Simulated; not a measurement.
Species: BF, net charge 0, singlet state. 
Coordinates optimised at B3LYP-D3(BJ)/def2-TZVP:
```
B
F 1 1.2649
```

Wanted: atomisation energy (electronic, to ground-state atoms), in eV. Valence correlation only, unless marked. UHF or UKS for open shells. Spin-orbit coupling is left out. Non-relativistic. FCI takes restricted orbitals. The coupled-cluster limit lacks core correlation, which all-electron functionals hold. CBS marks a two-point X^-3 extrapolation of the correlation energy; Hartree-Fock from the larger set (for Q and 5 zeta extrapolated as (X+1)exp(-9√X)).

```
level                                program  atomisation energy (eV)
----------------------------  --------------  -----------------------
r2SCAN-D4/def2-TZVPD         unnamed + dftd4                        …
FCI/STO-3G                           unnamed                     7.23
CCSD(T)/CBS(cc-pVQZ,cc-pV5Z)         unnamed                     7.88
```

Task: Some entries are withheld; supply them.

Result: 
- r2SCAN-D4/def2-TZVPD, atomisation energy (eV): 7.82
